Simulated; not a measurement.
**Nudged elastic band run: AlClH3O**

Input:

```yaml
crystal:
  periodic: [false, false, false]
  atoms:
    - { symbol: Al, position_ang: [0.226908, -0.210149, 1.188488] }
    - { symbol: Cl, position_ang: [1.603698, 1.291154, 1.797182] }
    - { symbol: H, position_ang: [0.446904, -1.053596, -0.113789] }
    - { symbol: H, position_ang: [-1.43237, 0.490675, 1.305864] }
    - { symbol: O, position_ang: [-0.724038, -0.931752, 2.50183] }
    - { symbol: H, position_ang: [-0.635502, -0.387432, 3.317525] }
magnetization:
  spin_polarized: true
  initial_magnetization: 1
basis:
  gaussian: { orbitals: "6-31G*" }
hamiltonian:
  xc: pbe0
  dispersion: d4
neb:
  order_check: false
  images: 9
  f_tol: 0.05
  max_iterations: 37
  final_atoms:
    - { symbol: Al, position_ang: [0.00290083, -0.01661842, 1.47742559] }
    - { symbol: Cl, position_ang: [1.59448929, 1.32760045, 1.77687506] }
    - { symbol: H, position_ang: [0.06166222, -0.86448153, 0.01979638] }
    - { symbol: H, position_ang: [-1.10559671, 0.46611449, 0.29959236] }
    - { symbol: O, position_ang: [-0.68970506, -0.89712215, 2.75853339] }
    - { symbol: H, position_ang: [-0.37815057, -0.81659283, 3.66487722] }
  initial_path:
    images:
      - { positions_ang: [[0.226908, -0.210149, 1.188488], [1.603698, 1.291154, 1.797182], [0.446904, -1.053596, -0.113789], [-1.43237, 0.490675, 1.305864], [-0.724038, -0.931752, 2.50183], [-0.635502, -0.387432, 3.317525]] }
      - { positions_ang: [[0.14792352, -0.15179184, 0.95246817], [1.31886936, 0.99858629, 1.92790771], [0.50218544, -0.98605165, -0.28966478], [-1.40149043, 0.60023903, 0.93940789], [-0.49034318, -0.81834959, 2.86389846], [-0.59154471, -0.44373223, 3.60308254]] }
      - { positions_ang: [[0.06893905, -0.09343468, 0.71644833], [1.03404071, 0.70601857, 2.05863343], [0.55746688, -0.9185073, -0.46554055], [-1.37061087, 0.70980307, 0.57295179], [-0.25664836, -0.70494719, 3.22596692], [-0.54758742, -0.50003247, 3.88864008]] }
      - { positions_ang: [[-0.01004543, -0.03507752, 0.4804285], [0.74921207, 0.41345086, 2.18935914], [0.61274832, -0.85096295, -0.64141633], [-1.3397313, 0.8193671, 0.20649568], [-0.02295353, -0.59154478, 3.58803538], [-0.50363013, -0.5563327, 4.17419762]] }
      - { positions_ang: [[-0.0890299, 0.02327964, 0.24440866], [0.46438342, 0.12088314, 2.32008486], [0.66802976, -0.7834186, -0.8172921], [-1.30885173, 0.92893114, -0.15996042], [0.21074129, -0.47814238, 3.95010384], [-0.45967283, -0.61263294, 4.45975517]] }
      - { positions_ang: [[-0.16801438, 0.0816368, 0.00838883], [0.17955478, -0.17168457, 2.45081057], [0.7233112, -0.71587425, -0.99316788], [-1.27797216, 1.03849517, -0.52641653], [0.44443611, -0.36473997, 4.3121723], [-0.41571554, -0.66893317, 4.74531271]] }
      - { positions_ang: [[-0.13383134, 0.06198576, 0.30219618], [0.46254168, 0.12817243, 2.31602347], [0.5909814, -0.74559571, -0.79057503], [-1.24349707, 0.92401903, -0.36121475], [0.21760788, -0.47121641, 4.00144452], [-0.40820255, -0.6984651, 4.52922561]] }
      - { positions_ang: [[-0.09964829, 0.04233471, 0.59600353], [0.74552858, 0.42802944, 2.18123637], [0.45865161, -0.77531717, -0.58798218], [-1.20902198, 0.8095429, -0.19601298], [-0.00922036, -0.57769284, 3.69071674], [-0.40068955, -0.72799704, 4.31313851]] }
      - { positions_ang: [[-0.06546525, 0.02268367, 0.88981089], [1.02851548, 0.72788644, 2.04644927], [0.32632181, -0.80503862, -0.38538933], [-1.17454689, 0.69506676, -0.0308112], [-0.23604859, -0.68416928, 3.37998895], [-0.39317656, -0.75752897, 4.09705142]] }
      - { positions_ang: [[-0.03128221, 0.00303263, 1.18361824], [1.31150238, 1.02774344, 1.91166216], [0.19399202, -0.83476008, -0.18279647], [-1.1400718, 0.58059062, 0.13439058], [-0.46287682, -0.79064572, 3.06926117], [-0.38566357, -0.7870609, 3.88096432]] }
      - { positions_ang: [[0.00290083, -0.01661842, 1.47742559], [1.59448929, 1.32760045, 1.77687506], [0.06166222, -0.86448153, 0.01979638], [-1.10559671, 0.46611449, 0.29959236], [-0.68970506, -0.89712215, 2.75853339], [-0.37815057, -0.81659283, 3.66487722]] }
```

Launched with:

```bash
$ dft run input.yaml --threads 1 --pin off --max-ram 2048MiB --backend cpu --events-out ev --progress --plain --runs-dir out
```

Output, in part (warnings, iteration lines):

```
WARN: NEB end point (image 0): max|allowed force component| = 5.685e-1 eV/Å (the criterion of neb.relax_end_points is 1.000e-2). That is over neb.f_tol: it is no minimum, so the barrier can be far off. Relax it first
NEB end point (image 10): max|allowed force component| = 8.550e-3 eV/Å (the criterion of neb.relax_end_points is 1.000e-2)
NEB iter   1: max|band force component| = 2.909e1 eV/Å  barrier→ = 7.4993 eV  barrier← = 7.6507 eV  Δτ_max = 0.2000 Å  (587 SCF iters)
NEB iter   2: max|band force component| = 3.798e0 eV/Å  barrier→ = 3.4327 eV  barrier← = 3.5841 eV  Δτ_max = 0.2000 Å  (410 SCF iters)
NEB iter   3: max|band force component| = 5.471e0 eV/Å  barrier→ = 2.7412 eV  barrier← = 2.8926 eV  Δτ_max = 0.1024 Å  (395 SCF iters)
NEB iter   4: max|band force component| = 1.738e0 eV/Å  barrier→ = 2.2798 eV  barrier← = 2.4312 eV  Δτ_max = 0.2000 Å  (397 SCF iters)
NEB iter   5: max|band force component| = 1.088e0 eV/Å  barrier→ = 2.1085 eV  barrier← = 2.2599 eV  Δτ_max = 0.2000 Å  (402 SCF iters)
NEB iter   6: max|band force component| = 2.132e0 eV/Å  barrier→ = 2.0838 eV  barrier← = 2.2352 eV  Δτ_max = 0.1004 Å  (458 SCF iters)
NEB iter   7: max|band force component| = 9.272e-1 eV/Å  barrier→ = 1.9703 eV  barrier← = 2.1216 eV  Δτ_max = 0.1995 Å  (530 SCF iters)
NEB iter   8: max|band force component| = 8.577e-1 eV/Å  barrier→ = 1.9521 eV  barrier← = 2.1035 eV  Δτ_max = 0.1028 Å  (508 SCF iters)
NEB iter   9: max|band force component| = 7.515e-1 eV/Å  barrier→ = 1.9476 eV  barrier← = 2.0990 eV  Δτ_max = 0.1020 Å  (539 SCF iters)
NEB iter  10: max|band force component| = 9.684e-1 eV/Å  barrier→ = 1.9518 eV  barrier← = 2.1032 eV  Δτ_max = 0.1004 Å  (581 SCF iters)
NEB iter  11: max|band force component| = 1.357e0 eV/Å  barrier→ = 1.9669 eV  barrier← = 2.1183 eV  Δτ_max = 0.1003 Å  (562 SCF iters)
NEB iter  12: max|band force component| = 1.440e0 eV/Å  barrier→ = 1.9903 eV  barrier← = 2.1416 eV  Δτ_max = 0.1010 Å  (526 SCF iters)
NEB iter  13: max|band force component| = 1.156e0 eV/Å  barrier→ = 2.0264 eV  barrier← = 2.1778 eV  Δτ_max = 0.1002 Å  (418 SCF iters)
NEB iter  14: max|band force component| = 1.373e0 eV/Å  barrier→ = 2.0586 eV  barrier← = 2.2100 eV  Δτ_max = 0.1002 Å  (515 SCF iters)
NEB iter  15: max|band force component| = 1.416e0 eV/Å  barrier→ = 2.0594 eV  barrier← = 2.2108 eV  Δτ_max = 0.1004 Å  (507 SCF iters)
NEB iter  16: max|band force component| = 1.394e0 eV/Å  barrier→ = 2.0709 eV  barrier← = 2.2223 eV  Δτ_max = 0.1006 Å  (489 SCF iters)
NEB iter  17: max|band force component| = 1.565e0 eV/Å  barrier→ = 2.0757 eV  barrier← = 2.2271 eV  Δτ_max = 0.2000 Å  (411 SCF iters)
NEB iter  18: max|band force component| = 2.151e0 eV/Å  barrier→ = 2.0773 eV  barrier← = 2.2287 eV  Δτ_max = 0.1007 Å  (403 SCF iters)
NEB iter  19: max|band force component| = 1.353e0 eV/Å  barrier→ = 2.0741 eV  barrier← = 2.2255 eV  Δτ_max = 0.2000 Å  (387 SCF iters)
NEB iter  20: max|band force component| = 1.083e0 eV/Å  barrier→ = 2.0850 eV  barrier← = 2.2363 eV  Δτ_max = 0.1990 Å  (369 SCF iters)
NEB iter  21: max|band force component| = 9.611e-1 eV/Å  barrier→ = 2.0505 eV  barrier← = 2.2019 eV  Δτ_max = 0.2000 Å  (330 SCF iters)
NEB iter  22: max|band force component| = 1.610e0 eV/Å  barrier→ = 2.0194 eV  barrier← = 2.1708 eV  Δτ_max = 0.1005 Å  (339 SCF iters)
NEB iter  23: max|band force component| = 8.750e-1 eV/Å  barrier→ = 1.9786 eV  barrier← = 2.1300 eV  Δτ_max = 0.2000 Å  (329 SCF iters)
NEB iter  24: max|band force component| = 1.586e0 eV/Å  barrier→ = 1.7898 eV  barrier← = 1.9412 eV  Δτ_max = 0.1012 Å  (327 SCF iters)
NEB iter  25: max|band force component| = 1.477e0 eV/Å  barrier→ = 1.5959 eV  barrier← = 1.7473 eV  Δτ_max = 0.2000 Å  (316 SCF iters)
NEB iter  26: max|band force component| = 1.823e0 eV/Å  barrier→ = 1.1855 eV  barrier← = 1.3369 eV  Δτ_max = 0.1006 Å  (336 SCF iters)
NEB iter  27: max|band force component| = 1.799e0 eV/Å  barrier→ = 0.9701 eV  barrier← = 1.1215 eV  Δτ_max = 0.2000 Å  (314 SCF iters)
NEB iter  28: max|band force component| = 8.711e-1 eV/Å  barrier→ = 0.6458 eV  barrier← = 0.7972 eV  Δτ_max = 0.1999 Å  (324 SCF iters)
NEB iter  29: max|band force component| = 1.276e0 eV/Å  barrier→ = 0.7354 eV  barrier← = 0.8868 eV  Δτ_max = 0.0995 Å  (313 SCF iters)
NEB iter  30: max|band force component| = 6.287e-1 eV/Å  barrier→ = 0.7450 eV  barrier← = 0.8964 eV  Δτ_max = 0.1999 Å  (303 SCF iters)
NEB iter  31: max|band force component| = 2.299e0 eV/Å  barrier→ = 0.6337 eV  barrier← = 0.7851 eV  Δτ_max = 0.0995 Å  (306 SCF iters)
NEB iter  32: max|band force component| = 4.985e-1 eV/Å  barrier→ = 0.6460 eV  barrier← = 0.7974 eV  CI = image 5  Δτ_max = 0.2000 Å  (299 SCF iters)
NEB iter  33: max|band force component| = 2.227e0 eV/Å  barrier→ = 0.7803 eV  barrier← = 0.9316 eV  CI = image 7  Δτ_max = 0.1015 Å  (320 SCF iters)
NEB iter  34: max|band force component| = 6.256e-1 eV/Å  barrier→ = 0.8405 eV  barrier← = 0.9919 eV  CI = image 5  Δτ_max = 0.2000 Å  (300 SCF iters)
NEB iter  35: max|band force component| = 1.389e0 eV/Å  barrier→ = 0.7959 eV  barrier← = 0.9473 eV  CI = image 7  Δτ_max = 0.1014 Å  (318 SCF iters)
NEB iter  36: max|band force component| = 7.311e-1 eV/Å  barrier→ = 0.8389 eV  barrier← = 0.9903 eV  CI = image 5  Δτ_max = 0.2000 Å  (312 SCF iters)
NEB iter  37: max|band force component| = 1.103e0 eV/Å  barrier→ = 0.8602 eV  barrier← = 1.0116 eV  CI = image 5  Δτ_max = 0.2000 Å  (323 SCF iters)
Error: NEB band did not converge after 37 iterations: max|band force component| = 1.10e0 eV/Å (threshold 5.0e-2); raise `neb.max_iterations` in a new run, which can start from the last band evaluated (`neb.initial_path`, with `crystal.atoms` and `neb.final_atoms` set to its first and last images), …
```

It did not converge within its limit. The band didn't meet its force threshold, so its energies are provisional: the largest band force was still 1.10 eV/Å, and over the last iterations the top moved between 0.80 and 0.86 eV. The end points aren't both relaxed to the band's threshold either. Inner images lie below an end point, which means an intermediate or an end that isn't the lowest structure nearby.

Final band:

| image | path coordinate (Å) | energy (kcal/mol) |
| --- | --- | --- |
| 0 | 0.00 | 0.0 |
| 1 | 0.78 | -0.4 |
| 2 | 1.56 | -1.6 |
| 3 | 2.34 | 0.0 |
| 4 | 3.33 | -3.2 |
| 5 | 4.31 | 19.8 |
| 6 | 4.85 | 11.9 |
| 7 | 5.38 | 15.5 |
| 8 | 5.92 | 10.4 |
| 9 | 6.46 | -0.8 |
| 10 | 7.01 | -3.5 |

Run time: 11 min on 1 thread of Intel(R) Xeon(R) 6975P-C (Granite Rapids), on a shared host, peak memory 0.17 GiB.
